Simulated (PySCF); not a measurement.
Ranking problems on computed properties.

All species are isolated and taken at one optimised geometry, non-relativistic unless stated; the electronic structure was computed with PySCF and density fitting.

The conformers computed, where there is a choice (atom-mapped SMILES and torsion angles):
- `[CH3:1][C@@H:2]1[CH2:3][C@@H:4]1[SiH2:5][PH2:6]`: C3–C4–Si5–P6 -140°, H–P6–Si5–C4 -164°, H–P6–Si5–C4 -70°
- `[CH:1]#[C:2]/[CH:3]=[CH:4]\[C:5]([F:6])([F:7])[F:8]`: C3–C4–C5–F6 61°
- `[SiH3:1][O:2][SiH2:3][N:4]([SiH3:5])[SiH3:6]`: Si1–O2–Si3–N4 18°, O2–Si3–N4–Si5 -105°
- `[CH3:1][O:2][B:3]([OH:4])[PH2:5]`: C1–O2–B3–O4 178°, H–O4–B3–O2 -1°, H–P5–B3–O2 -57°, H–P5–B3–O2 -152°
- `[CH3:1]/[C:2](=[CH:3]\[SiH2:4][O:5][SiH3:6])[C:7]([CH3:8])([CH3:9])[CH3:10]`: C2–C3–Si4–O5 176°, C3–Si4–O5–Si6 -166°, C1–C2–C7–C8 170°

The conformers of `C[C@@H]1CC[Si@H](C)C1` aren't listed.

Question: Rank by lowest singlet excitation, highest first (TDDFT B3LYP/def2-SVPD at PBE0-D3(BJ)/def2-SVP geometries).
A. `C#C/C=C\C(F)(F)F`
B. `C1=CC=C2N=CC=NC2=C1`
C. `C[C@@H]1C[C@@H]1[SiH2]P`
D. `[SiH3]O[SiH2]N([SiH3])[SiH3]`
E. `C[C@@H]1CC[Si@H](C)C1`

Answer: E (7.16 eV), C (6.29 eV), D (6.11 eV), A (4.77 eV), B (3.46 eV).

Question: By how much do the two ends of that ranking differ?

Answer: By 3.70 eV, between `C[C@@H]1CC[Si@H](C)C1` and `c1ccc2nccnc2c1`.

Question: Rank by electronic spatial extent ⟨r²⟩ about the centre of nuclear charge, lowest first (B3LYP/def2-SVPD at PBE0-D3(BJ)/def2-SVP geometries).
A. `C#C/C=C\C(F)(F)F`
B. `c1ccc2nccnc2c1`
C. `[SiH3]O[SiH2]N([SiH3])[SiH3]`
D. `P[SiH2][C@H]1C[C@H]1C`

Answer: A (902 bohr²), D (1126 bohr²), B (1210 bohr²), C (1589 bohr²).

Question: By how much do the two ends of that ranking differ?

Answer: By 687 bohr², between `[SiH3]O[SiH2]N([SiH3])[SiH3]` and `C#C/C=C\C(F)(F)F`.

Question: Rank by smallest rotational constant, lowest first (PBE0-D3(BJ)/def2-SVP).
A. `C#C/C=C\C(F)(F)F`
B. `C1=CC=C2C=NN=CC2=C1` [SMILES of the parent framework; charge -1 and doublet state]
C. `C[C@@H]1C[C@@H]1[SiH2]P`
D. `C/C(=C\[SiH2]O[SiH3])C(C)(C)C`
E. `COB(O)P`

Answer: D (0.329 GHz), B (0.884 GHz), C (1.117 GHz), A (1.297 GHz), E (1.961 GHz).

Question: Rank by HOMO–LUMO gap, highest first (B3LYP/def2-SVPD at PBE0-D3(BJ)/def2-SVP geometries).
A. `C[C@@H]1CC[Si@H](C)C1`
B. `[SiH3]O[SiH2]N([SiH3])[SiH3]`
C. `C#C/C=C\C(F)(F)F`
D. `c1ccc2nccnc2c1`

Answer: A (8.02 eV), B (7.13 eV), C (5.48 eV), D (4.70 eV).

Question: Give the two extremes of that set in kcal/mol.

Answer: `c1ccc2nccnc2c1`: 108 kcal/mol; `C[C@@H]1CC[Si@H](C)C1`: 185 kcal/mol.

Question: Rank by static isotropic polarisability, highest first (B3LYP/def2-SVPD at PBE0-D3(BJ)/def2-SVP geometries).
A. `c1ccc2nccnc2c1`
B. `[SiH3]O[SiH2]N([SiH3])[SiH3]`
C. `C1[C@@H](C)[C@H]1[SiH2]P`
D. `FC(F)(F)/C=C\C#C`
E. `C[C@@H]1CC[Si@H](C)C1`

Answer: B (114.6 au), A (107.9 au), C (102.9 au), E (98.1 au), D (64.0 au).

Question: By how much do the two ends of that ranking differ?

Answer: By 50.6 au, between `[SiH3]O[SiH2]N([SiH3])[SiH3]` and `C#C/C=C\C(F)(F)F`.

Wall-clock times: PBE0-D3(BJ)/def2-SVP geometry optimisation (5 runs, 11 to 28 atoms), 34 s to 17 min each; TDDFT B3LYP/def2-SVPD (5 runs, 11 to 21 atoms), 20 s to 4.1 min each. They ran on one thread (processor not recorded). This isn't a like-for-like benchmark.
